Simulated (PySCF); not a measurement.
# One shape, several levels: doublet BF−

We compute a comparison of 5 runs (UHF/STO-3G, U-r2SCAN/def2-TZVPPD, UCAM-B3LYP/def2-TZVPPD, UM06-2X/def2-TZVPPD, UPBE0/def2-TZVPPD) of doublet BF−. The job is set up through a Python script.

Program for the calculation: PySCF 2.14.0.

5 further runs of the same task are left out: 5 set aside as unsound or not needed.

### Step 1. The molecule

The species is BF− (2 atoms), meant as a doublet with charge -1. SMILES of the parent species: `[B]F`. Geometry: relaxed at GFN2-xTB. That shape belongs to the parent species and isn't relaxed for this state.

Bond lengths: B1–F2 1.244 Å.

### Step 2. A single-point energy at UHF/STO-3G (run 1)

run.py

```python
from pyscf import gto

mol = gto.M(
    atom='B 0.000000 0.000000 0.000000; F 0.000000 0.000000 1.244390',
    charge=-1,
    spin=1,
    basis='sto-3g',
    verbose=3,
    max_memory=1860,
)

mf = mol.UHF()
mf.conv_tol = 1e-10
mf.kernel()
if not mf.converged:
    mf = mf.newton().run(mf.mo_coeff, mf.mo_occ)

etot = mf.e_tot
print('E = %.10f Eh' % etot)
```

Run with:

```
$ OMP_NUM_THREADS=1 python run.py
```

Output:

```text
converged SCF energy = -122.028029179209  <S^2> = 0.75262535  2S+1 = 2.0026236
E = -122.0280291792 Eh
```

Wall time 0.65 s (1 thread of Arm Neoverse V2, shared host); peak memory 0.12 GiB.

### Step 3. A single-point energy at U-r2SCAN/def2-TZVPPD (run 2)

input.xyz

```xyz
2
BF
B      0.000000     0.000000     0.000000
F      0.000000     0.000000     1.244390
```

run.py

```python
from pyscf import gto, dft

molecule = gto.M(
    atom='input.xyz',
    charge=-1,
    spin=1,
    verbose=3,
    max_memory=1860,
    basis='def2-tzvppd',
)

myscf = dft.UKS(molecule, xc='r2scan')
myscf.grids.level = 5
myscf.conv_tol = 1e-10
myscf.kernel()
if not myscf.converged:
    myscf = myscf.newton().run(myscf.mo_coeff, myscf.mo_occ)

etot = myscf.e_tot
print('E(%s) = %.9f' % ('R2SCAN', etot))
```

Run with:

```
$ OMP_NUM_THREADS=1 python run.py
```

Output:

```text
WARN: HOMO -0.0640706316814435 >= LUMO -0.0640706316814399

converged SCF energy = -124.61246581704  <S^2> = 0.75876935  2S+1 = 2.0087502
E(R2SCAN) = -124.612465817
```

Run time: 20 s. Hardware: 1 thread of Arm Neoverse V2, shared host; peak memory 0.4 GiB.

Runs 3 to 4 aren't shown in full; the table further down has their settings and results.

### Step 4. The energy at UPBE0/def2-TZVPPD (run 5)

calc.py

```python
from pyscf import gto, dft

mol = gto.M(
    atom=[
    ('B', (0.000000, 0.000000, 0.000000)),
    ('F', (0.000000, 0.000000, 1.244390)),
],
    max_memory=1860,
    verbose=3,
    basis='def2-tzvppd',
    spin=1,
    charge=-1,
)

mf = dft.UKS(mol, xc='pbe0')
mf.grids.level = 5
mf.conv_tol = 1e-10
mf.kernel()
if not mf.converged:
    mf = mf.newton().run(mf.mo_coeff, mf.mo_occ)

energy = mf.e_tot
print('E = %.10f Eh' % energy)
```

Run with:

```
$ OMP_NUM_THREADS=1 python calc.py
```

Output:

```text
WARN: HOMO -0.0461320826090722 >= LUMO -0.0461320826090743

converged SCF energy = -124.538934546651  <S^2> = 0.75543066  2S+1 = 2.0054233
E = -124.5389345467 Eh
```

Run time: 8.7 s. Hardware: 1 thread of Arm Neoverse V2, shared host; peak memory 0.36 GiB.

### Step 5. The series

| run | level | integration grid | energy (Eh) | HOMO energy (eV) | LUMO energy (eV) | ⟨S²⟩ | wall time |
| --- | --- | --- | --- | --- | --- | --- | --- |
| 1 | UHF/STO-3G | – | -122.028029 | 8.84 | 21.77 | 0.753 | 0.65 s |
| 2 | U-r2SCAN/def2-TZVPPD | 5 | -124.612466 | 3.79 | 4.49 | 0.759 | 20 s |
| 3 | UCAM-B3LYP/def2-TZVPPD | 5 | -124.636374 | 2.09 | 4.84 | 0.755 | 11 s |
| 4 | UM06-2X/def2-TZVPPD | 5 | -124.628749 | 2.52 | 3.91 | 0.755 | 20 s |
| 5 | UPBE0/def2-TZVPPD | 5 | -124.538935 | 3.13 | 4.30 | 0.755 | 8.7 s |

### Step 6. Results

```
                                 quantity          value
                      run 5: total energy  -124.53893 Eh
run 5: HOMO energy (highest over α and β)        3.13 eV
 run 5: LUMO energy (lowest over α and β)        4.30 eV
                              run 5: ⟨S²⟩          0.755
```

Totals of different functionals can't be ranked against each other. In runs 1, 2, 3, 4, 5 the HOMO lies above zero, so the outermost electron may be held by the basis alone. In run 1 the basis is minimal, so the values are rough. All runs together took 60 s, the longest 20 s.
